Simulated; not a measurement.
LuBrO:
```
LuBrO
1.0
    3.75757     0.00000     0.00000
    0.00000     3.75757     0.00000
    0.00000     0.00000     8.29155
Lu Br O
2 2 2
Cartesian
  0.00000   1.87878   3.02881
  1.87878   0.00000   5.26275
  1.87878   0.00000   1.38751
  0.00000   1.87878   6.90404
  0.00000   0.00000   4.14578
  1.87878   1.87878   4.14578
```

Relaxed with PBE+D3(BJ). Independent-particle spectrum: no excitons, no local fields, no scissors shift; 0.1 eV broadening; ε₁ of the summed bands alone.

Tabulate the dielectric function from the unnamed program at the PBE+D3(BJ) level (PAW).



| E (eV) | ε₁ xx | ε₂ xx | ε₁ zz | ε₂ zz |
|---|---|---|---|---|
| 0.0 | 4.79 | 0.00 | 4.25 | 0.00 |
| 0.3 | 4.80 | 0.00 | 4.26 | 0.00 |
| 0.6 | 4.82 | 0.00 | 4.27 | 0.00 |
| 0.9 | 4.85 | 0.00 | 4.29 | 0.00 |
| 1.2 | 4.89 | 0.00 | 4.32 | 0.00 |
| 1.5 | 4.95 | 0.00 | 4.37 | 0.00 |
| 1.8 | 5.03 | 0.00 | 4.42 | 0.00 |
| 2.1 | 5.12 | 0.00 | 4.49 | 0.00 |
| 2.4 | 5.23 | 0.00 | 4.57 | 0.00 |
| 2.7 | 5.38 | 0.00 | 4.67 | 0.00 |
| 3.0 | 5.55 | 0.00 | 4.79 | 0.00 |
| 3.3 | 5.77 | 0.00 | 4.94 | 0.00 |
| 3.6 | 6.05 | 0.00 | 5.13 | 0.00 |
| 3.9 | 6.42 | 0.00 | 5.38 | 0.00 |
| 4.2 | 7.00 | 0.01 | 5.76 | 0.03 |
| 4.5 | 7.72 | 0.44 | 6.08 | 0.28 |
| 4.8 | 8.50 | 0.82 | 6.42 | 0.37 |
| 5.1 | 8.94 | 2.01 | 7.07 | 0.40 |
| 5.4 | 9.78 | 2.67 | 8.77 | 0.60 |
| 5.7 | 11.51 | 4.35 | 8.81 | 6.46 |
| 6.0 | 9.81 | 9.21 | 6.20 | 3.96 |
| 6.3 | 4.93 | 8.95 | 6.38 | 3.69 |
| 6.6 | 4.95 | 7.40 | 6.28 | 5.03 |
| 6.9 | 5.73 | 7.54 | 7.16 | 4.36 |
| 7.2 | 3.63 | 8.48 | 8.09 | 7.27 |
| 7.5 | 1.80 | 10.84 | 5.25 | 9.27 |
| 7.8 | -0.58 | 7.58 | 1.96 | 8.99 |
| 8.1 | 0.20 | 6.76 | 0.23 | 7.25 |
| 8.4 | -0.82 | 6.98 | 1.15 | 4.90 |
| 8.7 | -1.15 | 4.99 | 1.70 | 6.91 |
| 9.0 | -0.25 | 4.36 | -0.08 | 5.56 |
| 9.3 | -0.18 | 4.92 | 0.47 | 5.15 |
| 9.6 | -0.42 | 4.70 | 0.48 | 4.74 |
| 9.9 | -1.26 | 4.44 | 0.46 | 5.23 |
| 10.2 | -1.03 | 3.30 | -0.30 | 5.09 |
| 10.5 | -0.62 | 3.98 | -0.90 | 4.70 |
| 10.8 | -1.50 | 3.64 | -1.00 | 4.13 |
| 11.1 | -1.26 | 3.15 | -1.77 | 3.82 |
| 11.4 | -1.55 | 2.54 | -1.51 | 2.60 |
| 11.7 | -0.77 | 2.23 | -1.09 | 2.21 |
| 12.0 | -0.69 | 1.83 | -0.31 | 2.22 |

From ε at 4.4 eV (xx: 7.54 + 0.27i), find n, k, the normal reflectivity and the absorption coefficient.

n = 2.75, k = 0.049, R = 22 %, α = 2kE/ħc = 22000 cm⁻¹.

With all bands, ε∞ without local fields is 4.91 (xx = yy), 4.37 (zz). DFPT, with local fields, gives 4.57 (xx = yy), 3.86 (zz).

Space group P4/nmm. A phase with this formula and space group has been measured at room temperature (as given in COD 2214421: Acta Crystallographica Section E 63, i156 (2007)). The PBE+D3(BJ) relaxation kept the symmetry of its start; of distortions, only those at the zone centre were tested. Spin–orbit coupling is left out wherever it is not named.

Potentials: the later of the program's two PAW sets.
